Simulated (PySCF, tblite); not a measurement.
# C₄H₄OS: tautomers, NMR shifts

Aim: compute the tautomers, NMR shifts of C₄H₄OS (`Sc1ccco1`).

Programs: tblite 0.8.0 and PySCF 2.14.0, with routines of our own; each step states its level. All values are computed. Atoms count from 0.

## 1. The system as given

10 atoms, charge 0, multiplicity 1; geometry from: start built from the parent or by distance geometry.

## 2. Optimising the geometry with GFN2-xTB

The job: settings as JSON, then the geometry in Å.

```
{"job": {"kind": "relax", "xc": "GFN2-xTB", "basis": "xTB"}, "charge": 0, "multiplicity": 1}
S      2.586300    -0.057200    -0.502900
C      0.786600     0.087400    -0.301900
C     -0.016500    -0.950300     0.145300
C     -1.309600    -0.394300     0.149000
C     -1.185800     0.918900    -0.228900
O      0.062100     1.164100    -0.502500
H      3.126200     0.561800     0.633800
H      0.220000    -1.954100     0.412300
H     -2.200100    -0.941800     0.453900
H     -2.051300     1.574900    -0.303100
```

Command:

```console
$ OMP_NUM_THREADS=1 python redox_run.py task.json out
```

One launch serves the whole session: the jobs run in the order shown.

What it wrote:

```text
step      E/eV     max force
  0    -486.41520    2.729
  1    -486.59212    0.905
  2    -486.62721    0.691
  3    -486.68460    0.679
  4    -486.71711    0.731
  5    -486.75047    0.387
  6    -486.76233    0.376
  7    -486.77066    0.290
  8    -486.77590    0.202
  9    -486.77890    0.123
 10    -486.78046    0.114
 11    -486.78184    0.121
 12    -486.78332    0.115
 13    -486.78432    0.078
 14    -486.78486    0.055
 15    -486.78528    0.057
 16    -486.78578    0.080
 17    -486.78635    0.097
 18    -486.78689    0.073
 19    -486.78733    0.064
 20    -486.78773    0.064
 21    -486.78817    0.064
 22    -486.78867    0.073
 23    -486.78925    0.074
 24    -486.78993    0.081
 25    -486.79078    0.089
 26    -486.79180    0.101
 27    -486.79285    0.087
 28    -486.79378    0.100
 29    -486.79468    0.113
 30    -486.79592    0.112
 31    -486.79778    0.142
 32    -486.80006    0.145
 33    -486.80179    0.247
 34    -486.79922    0.384
 35    -486.80469    0.161
 36    -486.80605    0.155
 37    -486.81234    0.353
 38    -486.81667    0.255
 39    -486.82519    0.346
 40    -486.82898    0.868
 41    -486.84510    0.206
 42    -486.85072    0.161
 43    -486.85344    0.425
 44    -486.85609    0.209
 45    -486.85805    0.132
 46    -486.86218    0.200
 47    -486.86581    0.271
 48    -486.86986    0.300
 49    -486.87423    0.179
 50    -486.87673    0.168
 51    -486.87758    0.108
 52    -486.87862    0.132
 53    -486.87978    0.162
 54    -486.88076    0.137
 55    -486.88166    0.097
 56    -486.88242    0.072
 57    -486.88297    0.073
 58    -486.88340    0.068
 59    -486.88387    0.060
 60    -486.88432    0.073
 61    -486.88480    0.045
 62    -486.88508    0.026
 63    -486.88518    0.021
 64    -486.88527    0.018
 65    -486.88534    0.014
 66    -486.88537    0.011
 67    -486.88539    0.010
```

Step by step: (not every step is listed)

| step | energy from step 0 (eV) | largest force (eV/Å) |
| --- | --- | --- |
| 0 | 0.0000 | 2.7289 |
| 1 | -0.1769 | 0.9049 |
| 2 | -0.2120 | 0.6914 |
| 3 | -0.2694 | 0.6788 |
| 4 | -0.3019 | 0.7305 |
| 5 | -0.3353 | 0.3870 |
| 6 | -0.3471 | 0.3756 |
| 7 | -0.3555 | 0.2904 |
| 8 | -0.3607 | 0.2024 |
| 13 | -0.3691 | 0.0781 |
| 18 | -0.3717 | 0.0734 |
| 23 | -0.3740 | 0.0743 |
| 28 | -0.3786 | 0.1003 |
| 33 | -0.3866 | 0.2466 |
| 38 | -0.4015 | 0.2554 |
| 43 | -0.4382 | 0.4246 |
| 48 | -0.4547 | 0.2997 |
| 53 | -0.4646 | 0.1622 |
| 58 | -0.4682 | 0.0684 |
| 62 | -0.4699 | 0.0261 |
| 63 | -0.4700 | 0.0208 |
| 64 | -0.4701 | 0.0176 |
| 65 | -0.4701 | 0.0145 |
| 66 | -0.4702 | 0.0110 |
| 67 | -0.4702 | 0.0096 |

Distances of close pairs at the start and the end, largest changes first:

| bond | before (Å) | after (Å) | change (Å) |
| --- | --- | --- | --- |
| S0–H6 | 1.402 | 1.331 | -0.072 |
| S0–C1 | 1.817 | 1.751 | -0.066 |
| C4–O5 | 1.301 | 1.351 | +0.051 |
| C1–O5 | 1.313 | 1.346 | +0.033 |
| C1–C2 | 1.386 | 1.364 | -0.022 |
| C3–H8 | 1.089 | 1.070 | -0.019 |
| C4–H9 | 1.089 | 1.071 | -0.017 |
| C3–C4 | 1.372 | 1.358 | -0.014 |

The final coordinates are the input of the step that follows.

## 3. Infrared spectrum with GFN2-xTB

The job: settings as JSON, then the geometry in Å.

```
{"job": {"kind": "ir", "xc": "GFN2-xTB", "basis": "xTB"}, "charge": 0, "multiplicity": 1}
S      2.594557    -0.158834    -0.034079
C      0.844929    -0.101898    -0.007777
C     -0.078806    -1.093461     0.146116
C     -1.338199    -0.445751     0.082972
C     -1.081774     0.874951    -0.101942
O      0.250225     1.095798    -0.159743
H      2.727660     1.152874    -0.214591
H      0.118809    -2.135563     0.284094
H     -2.300076    -0.908013     0.165006
H     -1.719560     1.729205    -0.205112
```

What it wrote:

```text
mode    cm-1     km/mol
  1     177.7     48.26
  2     216.7      1.35
  3     253.3      3.87
  4     473.9      0.08
  5     580.9      0.16
  6     597.0      7.34
  7     747.9     10.68
  8     808.0      9.59
  9     841.7      2.73
 10     843.3     18.54
 11     856.5      9.44
 12     906.0     17.57
 13    1033.0     22.91
 14    1082.2     11.00
 15    1108.5      7.74
 16    1175.1     25.71
 17    1222.4      4.35
 18    1358.0      9.85
 19    1461.4     68.46
 20    1562.7     12.93
 21    2442.8     74.22
 22    3175.9      2.42
 23    3190.0     18.56
 24    3200.8      4.38
ZPE 175.346  H(298)-E 192.474  G(298)-E 98.225 kJ/mol  S 316.11 J/(mol K)
```

Which atoms move in the most intense modes:

| cm⁻¹ | km/mol | atoms |
| --- | --- | --- |
| 178 | 48.3 | H6 88 % |
| 843 | 18.5 | H6 75 % |
| 906 | 17.6 | C2 30 %, O5 28 %, C1 16 % |
| 1033 | 22.9 | H7 48 %, H8 24 %, O5 10 % |
| 1175 | 25.7 | H9 21 %, C1 16 %, C2 15 %, O5 15 % |
| 1461 | 68.5 | C1 33 %, C4 28 %, C3 16 %, C2 15 % |
| 2443 | 74.2 | H6 97 % |
| 3190 | 18.6 | H8 55 %, H9 18 %, H7 18 % |

## 4. Relaxing the molecule at PBE0-D3(BJ)/def2-SVP

The job, as its differences from that of step 3:

```diff
@@ -1,2 +1,2 @@
-{"job": {"kind": "ir", "xc": "GFN2-xTB", "basis": "xTB"}, "charge": 0, "multiplicity": 1}
+{"job": {"xc": "PBE0", "basis": "def2-SVP", "d3": "d3bj", "grid": 1, "kind": "geom"}, "charge": 0, "multiplicity": 1}
 S      2.594557    -0.158834    -0.034079
```

What it wrote:

```text
step   0  E = -627.52794111  max force = 0.012669
step   1  E = -627.52902710  max force = 0.002912
step   2  E = -627.52905879  max force = 0.000211
step   3  E = -627.52905885  max force = 0.000079
optimisation converged
```

Run time: 24 s. Hardware: 1 thread of Arm Neoverse N1, shared host.

Along the way:

| step | energy from step 0 (eV) | largest force component (eV/Å) |
| --- | --- | --- |
| 0 | 0.0000 | 0.6515 |
| 1 | -0.0296 | 0.1497 |
| 2 | -0.0304 | 0.0109 |
| 3 | -0.0304 | 0.0041 |

Close pairs (by a distance rule), those that changed most:

| bond | before (Å) | after (Å) | change (Å) |
| --- | --- | --- | --- |
| S0–H6 | 1.331 | 1.349 | +0.018 |
| C3–H8 | 1.070 | 1.088 | +0.017 |
| C2–H7 | 1.070 | 1.087 | +0.017 |
| C4–H9 | 1.071 | 1.086 | +0.015 |
| C2–C3 | 1.418 | 1.432 | +0.014 |
| C4–O5 | 1.351 | 1.358 | +0.007 |
| C1–C2 | 1.364 | 1.367 | +0.003 |
| C3–C4 | 1.358 | 1.360 | +0.002 |

The next job starts from the end point, and lists it.

| at the end point | value |
| --- | --- |
| point group (found at 0.08 Å tolerance) | Cs |
| rotational constants (GHz, main isotopes) | 9.026, 2.144, 1.733 |
| dipole moment (D) | 0.80 |

## 5. Harmonic vibrations (C₄H₄OS): PBE0-D3(BJ)/def2-SVP

The job: settings as JSON, then the geometry in Å.

```
{"job": {"xc": "PBE0", "basis": "def2-SVP", "d3": "d3bj", "grid": 2, "kind": "hessian"}, "charge": 0, "multiplicity": 1}
S      2.604392    -0.139202    -0.035516
C      0.854389    -0.101286    -0.007680
C     -0.065662    -1.099557     0.152784
C     -1.343097    -0.456309     0.084656
C     -1.097011     0.866881    -0.109959
O      0.241727     1.087175    -0.167461
H      2.729349     1.191919    -0.214604
H      0.141903    -2.156248     0.300337
H     -2.320116    -0.926728     0.170853
H     -1.728448     1.743344    -0.222343
```

What it wrote:

```text
coarse grid: 9536 points
cycle   1  E = -627.4101006097  dE =  1.098e+00  |g| = 4.336e-01  |ddm| = 3.719e+00
cycle   2  E = -627.3847556789  dE =  2.534e-02  |g| = 5.678e-01  |ddm| = 8.560e-01
cycle   3  E = -627.4531797089  dE = -6.842e-02  |g| = 6.276e-02  |ddm| = 4.978e-01
cycle   4  E = -627.4540039501  dE = -8.242e-04  |g| = 2.922e-02  |ddm| = 9.529e-02
cycle   5  E = -627.4542044402  dE = -2.005e-04  |g| = 9.996e-03  |ddm| = 3.683e-02
cycle   6  E = -627.4542269501  dE = -2.251e-05  |g| = 2.482e-03  |ddm| = 1.202e-02
cycle   7  E = -627.4542283026  dE = -1.352e-06  |g| = 6.781e-04  |ddm| = 2.988e-03
final grid: 89280 points
cycle   8  E = -627.5290625577  dE = -8.603e-06  |g| = 1.073e-02  |ddm| = 2.813e-02
cycle   9  E = -627.5290256839  dE =  3.687e-05  |g| = 1.715e-02  |ddm| = 2.317e-02
cycle  10  E = -627.5290864742  dE = -6.079e-05  |g| = 2.124e-03  |ddm| = 1.500e-02
cycle  11  E = -627.5290876268  dE = -1.153e-06  |g| = 2.012e-04  |ddm| = 2.506e-03
cycle  12  E = -627.5290876350  dE = -8.223e-09  |g| = 9.132e-05  |ddm| = 2.789e-04
cycle  13  E = -627.5290876371  dE = -2.103e-09  |g| = 2.107e-05  |ddm| = 1.142e-04
cycle  14  E = -627.5290876372  dE = -1.083e-10  |g| = 6.738e-06  |ddm| = 3.134e-05
cycle  15  E = -627.5290876373  dE = -1.057e-11  |g| = 2.692e-06  |ddm| = 9.077e-06
converged SCF energy = -627.5290876373

mode    cm-1
  1    -176.9
  2     228.9
  3     285.3
  4     491.6
  5     615.6
  6     663.2
  7     733.3
  8     806.7
  9     892.9
 10     904.7
 11     912.9
 12     945.0
 13    1027.6
 14    1109.5
 15    1177.0
 16    1232.5
 17    1281.6
 18    1436.6
 19    1546.7
 20    1630.7
 21    2733.5
 22    3278.7
 23    3293.5
 24    3314.8
ZPE 183.744  H(298)-E 200.385  G(298)-E 106.942 kJ/mol  S 313.41 J/(mol K)
```

It took 3.7 min on 1 thread of Arm Neoverse N1, shared host; peak memory 1.6 GiB.

Zero-point energy 183.74 kJ/mol (xTB gave 175.35). The log holds an imaginary mode, so this geometry is no minimum and the value is not that of one.

## 6. Relaxing the molecule at PBE0-D3(BJ)/def2-SVP

The job: settings as JSON, then the geometry in Å.

```
{"job": {"xc": "PBE0", "basis": "def2-SVP", "d3": "d3bj", "grid": 1, "kind": "geom"}, "charge": 0, "multiplicity": 1}
S      2.604530    -0.138273    -0.028883
C      0.854249    -0.102239    -0.014001
C     -0.065824    -1.100570     0.145947
C     -1.343070    -0.456002     0.086602
C     -1.096939     0.867441    -0.106175
O      0.241817     1.087485    -0.165042
H      2.726227     1.172247    -0.363276
H      0.141494    -2.158684     0.283663
H     -2.320091    -0.926356     0.173121
H     -1.728346     1.743781    -0.219655
```

What it wrote:

```text
step   0  E = -627.52907120  max force = 0.004523
step   1  E = -627.52706840  max force = 0.037730
step   2  E = -627.52854299  max force = 0.017848
step   3  E = -627.52892903  max force = 0.008716
step   4  E = -627.52906055  max force = 0.001224
step   5  E = -627.52906530  max force = 0.000431
step   6  E = -627.52906930  max force = 0.000455
step   7  E = -627.52907136  max force = 0.000607
step   8  E = -627.52908010  max force = 0.000360
optimisation converged
```

Wall time 52 s (1 thread of Arm Neoverse N1, shared host).

Along the way: (the energy doesn't fall at every step)

| step | energy from step 0 (eV) | largest force component (eV/Å) |
| --- | --- | --- |
| 0 | 0.0000 | 0.2326 |
| 1 | 0.0545 | 1.9402 |
| 2 | 0.0144 | 0.9178 |
| 3 | 0.0039 | 0.4482 |
| 4 | 0.0003 | 0.0629 |
| 5 | 0.0002 | 0.0222 |
| 6 | 0.0001 | 0.0234 |
| 7 | 0.0000 | 0.0312 |
| 8 | -0.0002 | 0.0185 |

Close pairs (by a distance rule), those that changed most:

| bond | before (Å) | after (Å) | change (Å) |
| --- | --- | --- | --- |
| S0–H6 | 1.358 | 1.349 | -0.009 |
| C2–C3 | 1.432 | 1.432 | -0.000 |
| C3–H8 | 1.088 | 1.088 | +0.000 |
| C4–H9 | 1.086 | 1.086 | +0.000 |
| S0–C1 | 1.751 | 1.751 | -0.000 |
| C1–C2 | 1.367 | 1.367 | -0.000 |
| C3–C4 | 1.360 | 1.360 | -0.000 |
| C4–O5 | 1.358 | 1.358 | +0.000 |

The end geometry stands in the next job.

| at the end point | value |
| --- | --- |
| point group (found at 0.08 Å tolerance) | C1 |
| rotational constants (GHz, main isotopes) | 9.027, 2.144, 1.733 |
| dipole moment (D) | 0.80 |

## 7. Harmonic vibrations (C4H4OS): PBE0-D3(BJ)/def2-SVP

The job: settings as JSON, then the geometry in Å.

```
{"job": {"xc": "PBE0", "basis": "def2-SVP", "d3": "d3bj", "grid": 2, "kind": "hessian"}, "charge": 0, "multiplicity": 1}
S      2.604492    -0.132663    -0.049715
C      0.854324    -0.100281    -0.023502
C     -0.063080    -1.103723     0.118526
C     -1.342186    -0.461736     0.075140
C     -1.099306     0.866136    -0.089038
O      0.238627     1.090610    -0.150084
H      2.724607     1.186557    -0.303157
H      0.147338    -2.163529     0.237260
H     -2.317834    -0.936188     0.155413
H     -1.733114     1.743576    -0.178662
```

What it wrote:

```text
coarse grid: 9536 points
cycle   1  E = -627.4102179684  dE =  1.098e+00  |g| = 4.336e-01  |ddm| = 3.719e+00
cycle   2  E = -627.3849007478  dE =  2.532e-02  |g| = 5.677e-01  |ddm| = 8.556e-01
cycle   3  E = -627.4532834337  dE = -6.838e-02  |g| = 6.274e-02  |ddm| = 4.975e-01
cycle   4  E = -627.4541069757  dE = -8.235e-04  |g| = 2.920e-02  |ddm| = 9.524e-02
cycle   5  E = -627.4543072070  dE = -2.002e-04  |g| = 9.992e-03  |ddm| = 3.683e-02
cycle   6  E = -627.4543297090  dE = -2.250e-05  |g| = 2.483e-03  |ddm| = 1.203e-02
cycle   7  E = -627.4543310642  dE = -1.355e-06  |g| = 6.775e-04  |ddm| = 2.990e-03
final grid: 89280 points
cycle   8  E = -627.5290786216  dE = -8.650e-06  |g| = 1.073e-02  |ddm| = 2.782e-02
cycle   9  E = -627.5290418772  dE =  3.674e-05  |g| = 1.713e-02  |ddm| = 2.321e-02
cycle  10  E = -627.5291025617  dE = -6.068e-05  |g| = 2.130e-03  |ddm| = 1.500e-02
cycle  11  E = -627.5291037197  dE = -1.158e-06  |g| = 2.012e-04  |ddm| = 2.513e-03
cycle  12  E = -627.5291037279  dE = -8.198e-09  |g| = 9.119e-05  |ddm| = 2.779e-04
cycle  13  E = -627.5291037300  dE = -2.096e-09  |g| = 2.097e-05  |ddm| = 1.140e-04
cycle  14  E = -627.5291037301  dE = -1.137e-10  |g| = 6.694e-06  |ddm| = 3.082e-05
cycle  15  E = -627.5291037302  dE = -4.206e-12  |g| = 2.656e-06  |ddm| = 8.964e-06
converged SCF energy = -627.5291037302

mode    cm-1
  1    -179.1
  2     228.8
  3     285.3
  4     491.5
  5     615.6
  6     663.1
  7     733.9
  8     807.2
  9     893.2
 10     904.6
 11     912.6
 12     945.2
 13    1027.7
 14    1109.5
 15    1177.0
 16    1232.6
 17    1281.4
 18    1436.6
 19    1546.8
 20    1630.8
 21    2734.8
 22    3278.2
 23    3293.0
 24    3314.3
ZPE 183.763  H(298)-E 200.394  G(298)-E 106.977 kJ/mol  S 313.32 J/(mol K)
```

It took 3.6 min on 1 thread of Arm Neoverse N1, shared host; peak memory 1.6 GiB.

Zero-point energy 183.76 kJ/mol (xTB gave 175.35). The log holds an imaginary mode, so this geometry is no minimum and the value is not that of one.

## 8. Single point (C₄H₄OS): wB97X-D3(BJ)/def2-TZVP

Geometry: PBE0-D3(BJ)/def2-SVP.

The job, as its differences from that of step 7:

```diff
@@ -1,2 +1,2 @@
-{"job": {"xc": "PBE0", "basis": "def2-SVP", "d3": "d3bj", "grid": 2, "kind": "hessian"}, "charge": 0, "multiplicity": 1}
+{"job": {"kind": "sp", "xc": "wB97X", "basis": "def2-TZVP", "d3": "d3bj", "grid": 2}, "charge": 0, "multiplicity": 1}
 S      2.604492    -0.132663    -0.049715
```

What it wrote:

```text
coarse grid: 9536 points
cycle   1  E = -628.3527060991  dE =  1.401e+00  |g| = 4.994e-01  |ddm| = 2.716e+00
cycle   2  E = -628.3749794830  dE = -2.227e-02  |g| = 4.688e-01  |ddm| = 5.566e-01
cycle   3  E = -628.4121765685  dE = -3.720e-02  |g| = 5.663e-02  |ddm| = 2.430e-01
cycle   4  E = -628.4129122514  dE = -7.357e-04  |g| = 2.768e-02  |ddm| = 8.881e-02
cycle   5  E = -628.4130872438  dE = -1.750e-04  |g| = 1.131e-02  |ddm| = 3.179e-02
cycle   6  E = -628.4131206138  dE = -3.337e-05  |g| = 2.418e-03  |ddm| = 1.594e-02
cycle   7  E = -628.4131228589  dE = -2.245e-06  |g| = 1.103e-03  |ddm| = 6.125e-03
final grid: 89280 points
cycle   8  E = -628.4071176935  dE = -3.873e-05  |g| = 4.672e-03  |ddm| = 3.996e-02
cycle   9  E = -628.4071173307  dE =  3.627e-07  |g| = 4.957e-03  |ddm| = 5.318e-03
cycle  10  E = -628.4071212741  dE = -3.943e-06  |g| = 5.205e-04  |ddm| = 2.397e-03
cycle  11  E = -628.4071213213  dE = -4.718e-08  |g| = 2.284e-04  |ddm| = 5.748e-04
cycle  12  E = -628.4071213333  dE = -1.197e-08  |g| = 4.818e-05  |ddm| = 2.212e-04
cycle  13  E = -628.4071213339  dE = -6.512e-10  |g| = 1.794e-05  |ddm| = 6.002e-05
converged SCF energy = -628.4071213339
```

Run time: 17 s. Hardware: 1 thread of Arm Neoverse N1, shared host; peak memory 0.72 GiB.

## 9. Single point (C₄H₄OS): wB97X-D3(BJ)/def2-TZVP in diethylether

Geometry: PBE0-D3(BJ)/def2-SVP.

The job, as its differences from that of step 8:

```diff
@@ -1,2 +1,2 @@
-{"job": {"kind": "sp", "xc": "wB97X", "basis": "def2-TZVP", "d3": "d3bj", "grid": 2}, "charge": 0, "multiplicity": 1}
+{"job": {"kind": "sp", "xc": "wB97X", "basis": "def2-TZVP", "d3": "d3bj", "grid": 2, "solvent": "diethylether"}, "charge": 0, "multiplicity": 1}
 S      2.604492    -0.132663    -0.049715
```

What it wrote:

```text
final grid: 89280 points
cycle   1  E = -628.4113624008  dE = -2.622e-04  |g| = 9.388e-03  |ddm| = 1.096e-01
cycle   2  E = -628.4113875850  dE = -2.518e-05  |g| = 6.071e-03  |ddm| = 2.933e-02
cycle   3  E = -628.4113966018  dE = -9.017e-06  |g| = 1.652e-03  |ddm| = 6.855e-03
cycle   4  E = -628.4113976769  dE = -1.075e-06  |g| = 8.054e-04  |ddm| = 5.594e-03
cycle   5  E = -628.4113978872  dE = -2.104e-07  |g| = 2.043e-04  |ddm| = 2.026e-03
cycle   6  E = -628.4113978993  dE = -1.210e-08  |g| = 7.995e-05  |ddm| = 3.366e-04
cycle   7  E = -628.4113979022  dE = -2.882e-09  |g| = 2.925e-05  |ddm| = 1.801e-04
converged SCF energy = -628.4113979022
```

Run time: 15 s. Hardware: 1 thread of Arm Neoverse N1, shared host; peak memory 0.78 GiB.

## 10. Single point (C4H4OS): wB97X-D3(BJ)/def2-TZVP in toluene

Geometry: PBE0-D3(BJ)/def2-SVP.

The job, as its differences from that of step 9:

```diff
@@ -1,2 +1,2 @@
-{"job": {"kind": "sp", "xc": "wB97X", "basis": "def2-TZVP", "d3": "d3bj", "grid": 2, "solvent": "diethylether"}, "charge": 0, "multiplicity": 1}
+{"job": {"kind": "sp", "xc": "wB97X", "basis": "def2-TZVP", "d3": "d3bj", "grid": 2, "solvent": "toluene"}, "charge": 0, "multiplicity": 1}
 S      2.604492    -0.132663    -0.049715
```

What it wrote:

```text
final grid: 89280 points
cycle   1  E = -628.4100037031  dE = -1.237e-04  |g| = 6.617e-03  |ddm| = 7.555e-02
cycle   2  E = -628.4100149148  dE = -1.121e-05  |g| = 4.483e-03  |ddm| = 1.909e-02
cycle   3  E = -628.4100196985  dE = -4.784e-06  |g| = 1.126e-03  |ddm| = 4.630e-03
cycle   4  E = -628.4100201527  dE = -4.542e-07  |g| = 5.456e-04  |ddm| = 3.398e-03
cycle   5  E = -628.4100202516  dE = -9.887e-08  |g| = 1.448e-04  |ddm| = 1.396e-03
cycle   6  E = -628.4100202573  dE = -5.731e-09  |g| = 5.539e-05  |ddm| = 2.186e-04
converged SCF energy = -628.4100202573
```

Run time: 14 s. Hardware: 1 thread of Arm Neoverse N1, shared host; peak memory 0.78 GiB.

## 11. Relaxing the molecule with GFN2-xTB

This step treats C4H4OS, `S=C1CC=CO1`.

The job: settings as JSON, then the geometry in Å.

```
{"job": {"kind": "relax", "xc": "GFN2-xTB", "basis": "xTB"}, "charge": 0, "multiplicity": 1}
S     -2.360200    -0.859700    -1.340500
C     -0.962700    -0.477000    -0.642400
C     -0.582000     0.689400     0.209700
C      0.824800     0.429900     0.516400
C      1.219800    -0.726600     0.010100
O      0.169200    -1.320100    -0.727900
H     -0.719900     1.661100    -0.379200
H     -1.245600     0.745700     1.092700
H      1.485200     1.054500     1.146200
H      2.189300    -1.187900     0.069800
```

What it wrote:

```text
step      E/eV     max force
  0    -486.45308    2.268
  1    -486.61200    0.768
  2    -486.63867    0.731
  3    -486.65958    0.481
  4    -486.67291    0.295
  5    -486.67713    0.278
  6    -486.68165    0.224
  7    -486.68565    0.270
  8    -486.68733    0.152
  9    -486.68781    0.044
 10    -486.68798    0.042
 11    -486.68809    0.032
 12    -486.68816    0.026
 13    -486.68822    0.030
 14    -486.68828    0.034
 15    -486.68832    0.021
 16    -486.68833    0.008
```

Step by step:

| step | energy from step 0 (eV) | largest force (eV/Å) |
| --- | --- | --- |
| 0 | 0.0000 | 2.2683 |
| 1 | -0.1589 | 0.7682 |
| 2 | -0.1856 | 0.7309 |
| 3 | -0.2065 | 0.4810 |
| 4 | -0.2198 | 0.2954 |
| 5 | -0.2240 | 0.2779 |
| 6 | -0.2286 | 0.2235 |
| 7 | -0.2326 | 0.2695 |
| 8 | -0.2342 | 0.1518 |
| 9 | -0.2347 | 0.0445 |
| 10 | -0.2349 | 0.0418 |
| 11 | -0.2350 | 0.0317 |
| 12 | -0.2351 | 0.0265 |
| 13 | -0.2351 | 0.0300 |
| 14 | -0.2352 | 0.0340 |
| 15 | -0.2352 | 0.0208 |
| 16 | -0.2353 | 0.0077 |

Close pairs (by a distance rule), those that changed most:

| bond | before (Å) | after (Å) | change (Å) |
| --- | --- | --- | --- |
| C1–O5 | 1.414 | 1.344 | -0.070 |
| C2–H6 | 1.145 | 1.093 | -0.052 |
| C4–O5 | 1.414 | 1.370 | -0.044 |
| C3–H8 | 1.106 | 1.071 | -0.035 |
| C2–C3 | 1.463 | 1.494 | +0.031 |
| C2–H7 | 1.106 | 1.093 | -0.013 |
| C1–C2 | 1.494 | 1.506 | +0.012 |
| S0–C1 | 1.608 | 1.618 | +0.010 |

The end geometry stands in the next job.

[end of part 1 of 3]
